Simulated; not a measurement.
Input file:

```yaml
crystal:
  periodic: [false, false, false]
  atoms:
    - {symbol: B, position_ang: [0.004276, 0.032026, 0.718398]}
    - {symbol: N, position_ang: [0.003443, -0.051993, -0.619788]}
    - {symbol: H, position_ang: [0.051407, 1.165723, 1.189742]}
    - {symbol: H, position_ang: [-0.051370, -0.981367, 1.373154]}
    - {symbol: H, position_ang: [-0.093754, 0.194649, -1.655509]}
basis:
  gaussian: {orbitals: cc-pVDZ}
magnetization: {spin_polarized: false, initial_magnetization: 1}
correlation: {method: fic_mrcisd_q, electrons: outside_noble_gas, active_space: {window: {electrons: 3, orbitals: 3}, states: [{multiplicity: 2, irrep: E1u, weights: [1]}]}}
scf: {lower_state_search: off}
```

```sh
$ dft run in.yaml --threads 1 --pin off --events-out ev --progress --plain --max-ram 2393MiB
```

(1) One thing in this input was set wrong on purpose, beside settings that are merely unusual. What is the gravest fault, and what does the program do?

Answers

(1) Irrep not in the group. How the run ends: stopped by an error.
```
these checks for a lower state are left out or cut short: stability, starts, cluster_reference, orbital_swaps, neighbouring_geometries, increment
792 factors; integrals over basis functions are off by at most 1.9e-7 eV
mean field evaluation 1: about -2196.9968 eV, gradient 2.4e1 eV
mean field evaluation 2: about -2196.9972 eV, gradient 2.4e1 eV
mean field evaluation 4: about -2199.4928 eV, gradient 3.2e0 eV
mean field evaluation 8: about -2199.6726 eV, gradient 8.3e-2 eV
mean field -2199.67264168 eV, -80.8364785899 hartree, gradient 1.9e-6 eV, S^2 0.750000; 0 other end points of the search recorded, 0 dependent functions left out
reference -2199.67264168 eV, -80.8364785899 hartree; 8, 7 occupied and 35, 36 virtual orbitals, 792 factors
Error: the irrep E1u is not accepted for these orbitals, which take A, or 1 to 1
```

Time and hardware: the calculation behind this (5 atoms in its input) lasted 0.27 s of wall time on one thread of Intel Xeon Platinum 8581C. The host was shared, so the time is rough. The program was a development build.
